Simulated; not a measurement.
1T (CdI2-type) ZrS2

All values below come from PBE-D4 (PAW).

Cell: relaxed at this level.

| Quantity | Result |
|---|---|
| interlayer binding energy | 17.6 meV/Å² |
| layer repeat distance | 5.821 Å |
| gap between the layers | 2.909 Å |

Spin–orbit coupling is not included.

Computed values are for the static lattice.
